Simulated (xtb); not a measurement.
The xtb input:
```
$ xtb mol.xyz --gfn 1 --chrg 0 --uhf 6 --json

# file mol.xyz
4

C     -0.53139059     0.09875113     0.20377579
O      0.67582481    -0.13093537    -0.13337683
H     -1.28481427    -0.64171074    -0.11474272
H     -0.93344069     1.09668689    -0.04089743
```

### Question
What does this run give for the total energy, partial charges in atom order, dipole moment?

### Answer

The total energy comes out as -6.642587 Ha, the partial charges in atom order is C1 0.68, O2 -0.02, H3 -0.33, H4 -0.33 and the dipole moment is 1.62 D. These belong to a highly excited state: `--uhf 6` forces six unpaired electrons (a septet) on formaldehyde, whose ground state is a closed-shell singlet.
